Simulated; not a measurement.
Calculated with an electronic-structure code (gas phase, PBE0-D4/def2-TZVP geometries, no zero-point term in ΔE). CBS: MP2 limit from def2 TZ/QZ plus the TZ coupled-cluster correction, frozen cores. This one scheme is used for every species. Double bonds are as drawn, so ΔE can hold a change between cis and trans. Functionals use def2-TZVPP. B3LYP here is the variant with VWN-RPA as its local correlation; programs differ in this. One conformer a species, not always the lowest.

Reaction (hydrogenolysis of a C–N bond): `C/N=C(\C)N` + H₂ → `C/C=N/C` + NH₃

`C/N=C(\C)N`:

Z-matrix (Å, degrees):
```
C
N 1 1.439
H 1 1.099 2 113.1
H 1 1.091 2 109.2 3 119.4
H 1 1.099 2 112.6 3 -121.6
C 2 1.271 1 118.5 3 57.8
N 6 1.376 2 119.1 1 175.2
C 6 1.502 2 125.5 1 -1.8
H 7 1.005 6 117.6 2 152.6
H 7 1.008 6 114.1 2 13.0
H 8 1.090 6 112.4 2 -179.2
H 8 1.093 6 109.9 2 60.3
H 8 1.092 6 110.3 2 -57.5
```

H₂:

```xyz
2

H    -0.354   -0.028   -0.116
H     0.354    0.028    0.116
```

`C/C=N/C`:

Cartesian coordinates in Å:
```
C 0.132 1.708 -0.714
C 0.201 0.267 -0.349
N -0.427 -0.214 0.631
C -0.292 -1.621 0.898
H 1.131 2.153 -0.701
H -0.252 1.826 -1.732
H -0.513 2.244 -0.019
H 0.836 -0.372 -0.986
H -1.279 -2.090 0.868
H 0.371 -2.143 0.192
H 0.092 -1.760 1.912
```

NH₃:

Z-matrix (Å, degrees):
```
N
H 1 1.013
H 1 1.013 2 107.1
H 1 1.013 2 107.1 3 -114.5
```

Task: Is it downhill or uphill in electronic energy at CCSD(T)/CBS, and by how much? (Estimate.)

Result: Computed: Downhill: ΔE = -42.9 kJ/mol.

Task: What do these levels give: PBE-D4, r2SCAN-D4, B2PLYP, PBE, PBE0, B3LYP, HF/def2-TZVPP, MP2/def2-TZVPP, CCSD/def2-TZVPP, CCSD(T)/def2-TZVPP, HF/def2-QZVPP, HF/CBS(def2)? (An estimate is asked.)

Result: The calculation gave: PBE-D4 -29.2, r2SCAN-D4 -29.1, B2PLYP -43.4, PBE -35.6, PBE0 -38.9, B3LYP -46.4, HF/def2-TZVPP -60.7, MP2/def2-TZVPP -37.0, CCSD/def2-TZVPP -49.0, CCSD(T)/def2-TZVPP -43.9, HF/def2-QZVPP -61.0, HF/CBS(def2) -61.0 kJ/mol.

Largest T1 diagnostic among the species: 0.012.

The D4 term adds +10.0 kJ/mol with B3LYP and +5.4 kJ/mol with PBE0; it sums over pairs of atoms, weighted by their polarisabilities, and B3LYP, whose exchange is more repulsive, gets the larger term. In def2-TZVPP, CCSD(T) changes the Hartree–Fock value by +16.8 kJ/mol (the triples alone add +5.1 kJ/mol) and MP2 changes it by +23.8 kJ/mol.

Wall-clock times of runs on species here (2 to 13 atoms): PBE0-D4/def2-TZVPP single point (4 runs), 0.05 to 3 s each on 2 to 4 threads; PBE-D4/def2-TZVPP single point (4 runs), 0.1 to 3.3 s each on 2 to 4 threads; CCSD(T)/def2-QZVPP single point (2 runs), 0.15 to 10 s each on 2 threads; PBE0-D4/def2-TZVP vibrational analysis (3 runs), 0.15 s to 2.5 min each on 2 threads; MP2/def2-QZVPP single point (2 runs), 28 to 30 s each on 2 to 4 threads; CCSD(T)/def2-TZVPP single point (4 runs), 0.1 s to 3.5 min each on 2 to 4 threads. They ran on AMD EPYC 7R13 or Arm Neoverse V1 (where recorded). Some hosts were shared, so the times are rough. The program was a development build.
